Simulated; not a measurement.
**C4H6F2: which of these isomers lies lowest?**

3 of its isomers, all singlets with charge 0: A = `FC1(F)CCC1`; B = `C/C(F)=C/CF`; C = `C/C=C(\F)CF`.

Shapes, held fixed at every level: PBE0-D4/def2-TZVP. Flexible molecules stand in one conformer, not always the lowest. Programs: an electronic-structure code.

A:

```xyz
12

F    -0.5089   -2.0589    0.6276
C     0.1270   -0.8697    0.5285
F     1.1861   -0.9266    1.3804
C     0.5344   -0.4096   -0.8659
C     0.0408    1.0030   -0.4734
C    -0.7084    0.3882    0.7323
H     1.5846   -0.5410   -1.1227
H    -0.0960   -0.8780   -1.6222
H    -0.5688    1.5257   -1.2084
H     0.8582    1.6526   -0.1620
H    -0.6138    0.8703    1.7044
H    -1.7582    0.1890    0.5154
```

B:

```xyz
12

C    -0.7256   -1.0393    1.5025
C    -0.4839   -0.3545    0.2141
F    -1.5292   -0.4795   -0.6253
C     0.5934    0.3171   -0.1670
C     0.7525    0.9780   -1.4845
F     0.9465    2.3446   -1.3130
H     0.1280   -0.9195    2.1677
H    -1.6153   -0.6269    1.9862
H    -0.9047   -2.1055    1.3395
H     1.4122    0.3924    0.5387
H    -0.1298    0.8385   -2.1110
H     1.6328    0.5994   -2.0139
```

C:

```xyz
12

C    -0.4836   -1.7396   -0.7694
C     0.2892   -0.5594   -0.2944
C    -0.2283    0.5116    0.2764
F    -1.5535    0.6387    0.4883
C     0.4803    1.7243    0.7741
F     1.8330    1.6211    0.5708
H    -1.5514   -1.6215   -0.5871
H    -0.3337   -1.8957   -1.8417
H    -0.1482   -2.6512   -0.2664
H     1.3664   -0.5519   -0.4145
H     0.1127    2.6147    0.2513
H     0.2943    1.8536    1.8464
```

Electronic energies in kJ/mol, without zero-point or thermal terms.

(1) From chemical knowledge, estimate the order of stability.

Results:

(1) A < B < C in rising energy, over a span of 31 kJ/mol, by CCSD(T)/CBS estimate. All levels agree on that. The B − A difference spans +9.2 to +37.3 kJ/mol over the levels. The CBS estimate extrapolates MP2 from def2-TZVPP and def2-QZVPP and adds CCSD(T) − MP2 in the triple-zeta set, cores frozen.

```csv
level,kind,B − A,C − A
SPW92/def2-TZVPP,LDA,+37.3,+47.2
PBE0-D4/def2-TZVPP,global hybrid,+28.9,+38.8
r2SCAN0-D4/def2-TZVPP,global hybrid,+27.6,+37.4
wB97X-V/def2-TZVPP,range-separated hybrid,+32.5,+42.2
B2PLYP/def2-TZVPP,double hybrid,+9.2,+20.1
CCSD(T)/def2-SVP,coupled cluster or CI,+27.9,+33.0
CCSD/def2-TZVPP,coupled cluster or CI,+23.1,+32.2
CCSD(T)/CBS estimate,coupled cluster or CI,+20.5,+30.6
```

Time and hardware: 27 timed runs behind this (inputs of 12 atoms) took 1.2 s to 8.4 min of wall time each (median 8.5 s), on 4 threads of Arm Neoverse V1 (where recorded). For example: PBE0-D4/def2-TZVPP single point (3 runs), 2.7 to 4.9 s each; r2SCAN0-D4/def2-TZVPP single point (3 runs), 4.7 to 8.5 s each; wB97X-V/def2-TZVPP single point (3 runs), 7 to 13 s each; MP2/def2-QZVPP single point (3 runs), 26 to 45 s each; PBE0-D4/def2-TZVP vibrational analysis (3 runs), 2.8 to 4.8 min each; CCSD(T)/def2-TZVPP single point (3 runs), 4.5 to 8.4 min each. This isn't a like-for-like benchmark. Some hosts were shared with other jobs. The program was a development build.
